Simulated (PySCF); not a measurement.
## Where does 1-propanethiol take a proton?

Parent: 1-propanethiol, `CCCS` (C3H8S). Atom numbers as in the mapped SMILES `[CH3:1][CH2:2][CH2:3][SH:4]`.

Computed at M06-2X/def2-TZVP // PBE0-D3(BJ)/def2-SVP with PySCF (density fitting, grid level 3). Zero-point and thermal terms (298.15 K, 1 bar) come from unscaled PBE0-D3(BJ)/def2-SVP harmonic frequencies, with soft modes damped to free rotors in the entropy.

| site | product | PA / kJ/mol | GB / kJ/mol |
| --- | --- | --- | --- |
| S4 (thiol sulfur) | `CCC[SH2+]` | 792 | 761 |

PA is −ΔH and GB is −ΔG of B + H⁺ → BH⁺ in the gas phase. Sites whose products fell apart, merged with another or lost in a GFN2-xTB screen aren't listed.

In DMSO the product from S4 is solvated 251 kJ/mol more strongly than the parent (electrostatics only).

Measured values (NIST Chemistry WebBook, evaluated or the median of agreeing entries): proton affinity (−ΔH) 795 kJ/mol (computed 792, difference -3); gas-phase basicity (−ΔG) 764 kJ/mol (computed 761, difference -2).

Differences come from unrounded values, so a last digit can differ from that of the printed terms.

The PySCF run behind this (12 atoms in its input) took 7 min on one thread of Arm Neoverse V1, with a peak memory of 0.68 GiB. The host was shared with other jobs, which can slow a run.
